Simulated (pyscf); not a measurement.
**Routes from PH₃ (SMILES P) + H₂B–OH (SMILES BO)**

Each step was searched with GFN2-xTB (tblite) first. PySCF, gas phase, ωB97X-D3(BJ)/def2-SVP geometries. Energies: ωB97M-D3(BJ)/def2-TZVP, kcal/mol, from the separated reactants, singlet surface; ΔG‡ with ideal gas, 1 atm, RRHO with modes under 100 cm⁻¹ raised to 100, one conformer, R ln 2 for chiral ones without a mode under 150 cm⁻¹.

```
products                        type   ΔE‡     ΔE  ΔG‡ 298 K  ΔG‡ 900 K  ν‡ (cm⁻¹)
--------------  --------------------  ----  -----  ---------  ---------  ---------
H₂B–PH₂ + H₂O   four-centre exchange  40.4  +29.8       49.9       70.4      1320i
HO–BH–PH₂ + H₂       multi-bond step  54.3   +2.7       62.9       82.0       861i
```

Row 1: On the product side the descent ends in an adduct with a B–O contact, 12.6 kcal/mol under the separated species and 24.1 kcal/mol under the saddle at ωB97X-D3(BJ)/def2-TZVP. 

Plain bond fissions and candidates not yet searched are not listed, and one of them may be faster. Each barrier is that of the saddle found; lower ones may exist.
